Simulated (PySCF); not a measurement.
Choosing a molecule for a target property.

Each SMILES stands for a single optimised conformer of the isolated species, non-relativistic unless stated; the electronic structure was computed with PySCF and density fitting.

The conformers computed, where there is a choice (atom-mapped SMILES and torsion angles):
- `[O:1]=[C:2]1[CH:3]=[CH:4][C@@H:5]1[O:6][C:7]([F:8])([F:9])[F:10]`: C4–C5–O6–C7 130°, C5–O6–C7–F8 -59°
- `[CH3:1][CH2:2][C:3](=[O:4])[CH2:5][CH3:6]`: C1–C2–C3–O4 12°, C2–C3–C5–C6 -167°
- `[CH3:1][C:2](=[O:3])[c:4]1[cH:5][cH:6][cH:7][o:8]1`: C1–C2–C4–C5 180°
- `[CH3:1][C:2]([CH3:3])([CH3:4])[CH:5]=[O:6]`: C1–C2–C5–O6 0°
- `[CH3:1][CH2:2][CH2:3][C:4]([CH3:5])=[O:6]`: C1–C2–C3–C4 180°, C2–C3–C4–C5 180°
- `[CH2:1]=[C:2]([C:3]#[C:4][CH3:5])[O:6][CH:7]=[O:8]`: C1–C2–O6–C7 -26°, C2–O6–C7–O8 -1°

(1) Wanted: static isotropic polarisability between 60 au and 70 au (B3LYP/def2-SVPD) and HOMO–LUMO gap below 6 eV (B3LYP/def2-SVPD), at GFN2-xTB geometries. Which candidate meets both?
A. `FC(Cl)(Cl)Cl`
B. `O=C1C=C[C@@H]1OC(F)(F)F`
C. `Cc1cpco1`
D. `CC(=O)c1ccco1`
E. `CCC(=O)CC`

(2) Wanted: electronic spatial extent ⟨r²⟩ about the centre of nuclear charge between 760 bohr² and 1200 bohr² (B3LYP/def2-SVPD) and smallest rotational constant below 1.4 GHz (GFN2-xTB), at GFN2-xTB geometries. Which candidate meets both?
A. `FC(Cl)(Cl)Cl`
B. `o1c(C(C)=O)ccc1`
C. `CC(C)(C)C=O`
D. `o1cpcc1C`
E. `C(CC)C(=O)C`
F. `O=C1C=C[C@@H]1OC(F)(F)F`

(3) Wanted: lowest triplet excitation (Tamm–Dancoff) below 3.3 eV (TDA B3LYP/def2-SVPD) and dipole moment below 4 D (B3LYP/def2-SVPD), at GFN2-xTB geometries. Which candidate meets both?
A. `O=C1C=C[C@@H]1OC(F)(F)F`
B. `FC(Cl)(Cl)Cl`
C. `Cc1cpco1`
D. `C(C(C)(C)C)=O`

(4) Wanted: lowest singlet excitation below 4 eV (TDDFT B3LYP/def2-SVPD) and HOMO energy below -7.1 eV (B3LYP/def2-SVPD), at GFN2-xTB geometries. Which candidate meets both?
A. `C(=O)OC(=C)C#CC`
B. `Cc1cpco1`
C. `C1[C@@H](C(C=1)=O)OC(F)(F)F`
D. `CC(C)(C)C=O`
E. `CCC(=O)CC`
F. `FC(Cl)(Cl)Cl`

Results:

(1) B. Computed values:
```csv
species,static isotropic polarisability,HOMO–LUMO gap
FC(Cl)(Cl)Cl,57.3 au,7.28 eV
CCC(=O)CC,64.5 au,6.35 eV
O=C1C=C[C@@H]1OC(F)(F)F,66.1 au,5.29 eV
Cc1cpco1,72.6 au,5.45 eV
CC(=O)c1ccco1,77.6 au,5.10 eV
```

(2) B. Computed values:
```
                species  electronic spatial extent ⟨r²⟩ about the centre of nuclear charge  smallest rotational constant
            CC(C)(C)C=O                                                          607 bohr²                     2.756 GHz
               o1cpcc1C                                                          640 bohr²                     1.880 GHz
           FC(Cl)(Cl)Cl                                                          721 bohr²                     1.709 GHz
            C(CC)C(=O)C                                                          805 bohr²                     1.556 GHz
        o1c(C(C)=O)ccc1                                                          921 bohr²                     1.246 GHz
O=C1C=C[C@@H]1OC(F)(F)F                                                         1434 bohr²                     0.749 GHz
```

(3) C. Computed values:
```
                species  lowest triplet excitation (Tamm–Dancoff)  dipole moment
               Cc1cpco1                                   3.24 eV         1.76 D
O=C1C=C[C@@H]1OC(F)(F)F                                   3.40 eV         4.45 D
          C(C(C)(C)C)=O                                   3.71 eV         2.87 D
           FC(Cl)(Cl)Cl                                   5.53 eV         0.41 D
```

(4) C. Computed values:
```
                    species  lowest singlet excitation  HOMO energy
C1[C@@H](C(C=1)=O)OC(F)(F)F                    3.81 eV     -7.74 eV
                CC(C)(C)C=O                    4.30 eV     -7.15 eV
                  CCC(=O)CC                    4.52 eV     -7.00 eV
            C(=O)OC(=C)C#CC                    5.11 eV     -6.81 eV
                   Cc1cpco1                    5.23 eV     -6.43 eV
               FC(Cl)(Cl)Cl                    6.05 eV     -8.98 eV
```

Run times: 8 timed runs behind this (TDDFT B3LYP/def2-SVPD; inputs of 5 to 16 atoms) took 8.2 to 59 s of wall time each (median 32 s), on one thread of Intel Xeon at 2.5 GHz (where recorded). Some hosts were shared, so the times are rough.
